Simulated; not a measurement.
System: methylsulfanylmethane, C2H6S, net charge 0, singlet state. SMILES: CSC
Coordinates optimised at B3LYP-D3(BJ)/def2-TZVP:
```
S
C 1 1.8112
H 2 1.0891 1 107.16
H 2 1.0906 3 108.89 1 120.22
H 2 1.0906 3 108.89 4 119.56
C 1 1.8112 2 99.32 3 180.00
H 6 1.0891 1 107.16 2 -180.00
H 6 1.0906 7 108.89 1 -120.22
H 6 1.0906 7 108.89 8 -119.56
```

Wanted: vertical triplet-singlet gap, E(triplet) - E(singlet), in eV. Set-up: non-relativistic; each state is the SCF solution reached for its charge and spin; open shells spin-unrestricted; no dispersion term unless named; no spin-orbit coupling; 6-31G* and kin with 6d, 5d where marked. First-principles rows: single points at B3LYP-D3(BJ) geometries. Levels can end on unlike triplets.

```json
[
 {"species": "charge 0, triplet", "coefficient": "+1", "E at PBE/6-31G*, Eh": "-477.51078", "E at PBE/def2-TZVPD, Eh": "-477.59619"},
 {"species": "charge 0, singlet", "coefficient": "-1", "E at PBE/6-31G*, Eh": "-477.69959", "E at PBE/def2-TZVPD, Eh": "-477.76555"}
]
```

 1 Eh = 27.2114 eV.

Work the quantity out at each level.


- PBE/6-31G*: the sum of coefficient times E is 0.18881 Eh, or 5.138 eV. Result: 5.14 eV.
- PBE/def2-TZVPD: the sum of coefficient times E is 0.16936 Eh, or 4.609 eV. Result: 4.61 eV.
